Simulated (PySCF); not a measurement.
**Gas-phase XPS of `Cc1cpco1`, computed**

C4H5OP.
Bonds: C1–C2, C2–C3 (aromatic), C3–P4 (aromatic), P4–C5 (aromatic), C5–O6 (aromatic), C2–O6 (aromatic). Hydrogens: H7, H8, H9 on C1; H10 on C3; H11 on C5.

Method used: PySCF, delta-SCF UKS SCAN, pcX-2 on the ionised atom, pcseg-1 elsewhere, spin-free X2C. These are vertical core ionisation energies against the vacuum level, from separate self-consistent calculations with and without the core hole.

Problem. List the computed XPS lines with their assignment.

Solution. 
```json
{"atom(s)": "C1", "bonded to": "C and 3 H", "level": "C 1s", "binding energy (eV)": "291.23", "2p1/2 (eV)": "–", "above the level's lowest (eV)": "+1.20", "count": "1"}
{"atom(s)": "C2", "bonded to": "O (aromatic in the SMILES), C (aromatic in the SMILES) and C", "level": "C 1s", "binding energy (eV)": "291.96", "2p1/2 (eV)": "–", "above the level's lowest (eV)": "+1.93", "count": "1"}
{"atom(s)": "C3", "bonded to": "C (aromatic in the SMILES), H and P (aromatic in the SMILES)", "level": "C 1s", "binding energy (eV)": "290.03", "2p1/2 (eV)": "–", "above the level's lowest (eV)": "0.00", "count": "1"}
{"atom(s)": "P4", "bonded to": "2 C (aromatic in the SMILES)", "level": "P 2p3/2", "binding energy (eV)": "135.98", "2p1/2 (eV)": "136.87", "above the level's lowest (eV)": "0.00", "count": "1"}
{"atom(s)": "P4", "bonded to": "2 C (aromatic in the SMILES)", "level": "P 1s", "binding energy (eV)": "2149.49", "2p1/2 (eV)": "–", "above the level's lowest (eV)": "0.00", "count": "1"}
{"atom(s)": "C5", "bonded to": "O (aromatic in the SMILES), H and P (aromatic in the SMILES)", "level": "C 1s", "binding energy (eV)": "291.31", "2p1/2 (eV)": "–", "above the level's lowest (eV)": "+1.28", "count": "1"}
{"atom(s)": "O6", "bonded to": "2 C (aromatic in the SMILES)", "level": "O 1s", "binding energy (eV)": "540.14", "2p1/2 (eV)": "–", "above the level's lowest (eV)": "0.00", "count": "1"}
```

The listed C 1s values span 1.93 eV, from C3 (bonded to C (aromatic in the SMILES), H and P (aromatic in the SMILES)) to C2 (bonded to O (aromatic in the SMILES), C (aromatic in the SMILES) and C). The widest gap between neighbouring values is 1.20 eV, between 290.03 and 291.23 eV. Summing the Pauling electronegativity differences to the bonded atoms, each weighted by its formal bond order, gives -0.89 for the lowest site and +1.34 for the highest; no listed site has a larger sum than the highest. The smallest sum, -1.05, belongs to C1, 1.20 eV above the lowest.

Problem. Which photon energy gives electrons from C 1s of C5 a kinetic energy of 150 eV, and what is their de Broglie wavelength?

Solution. hν = 291.31 + 150 = 441.31 eV, recoil neglected; λ = 12.264 Å/√(E/eV) = 1.00 Å.

Problem. Which photon wavelength matches the C 1s of C5 threshold?

Solution. λ = hc/E = 12398.42 eV Å / 291.31 eV = 42.561 Å.

2p3/2 and 2p1/2 are the ΔSCF energy of one spin-free 2p hole plus the eigenvalues of a spin–orbit and ligand-field matrix of the shell. 2p1/2 minus 2p3/2 (ligand field included): P 0.89 eV. Isolated species at its GFN2-xTB geometry, gas phase.

The run took 2.8 min wall on Intel Xeon at 2.50 GHz, one thread, shared host, and the process peaked at 0.45 GiB of memory.
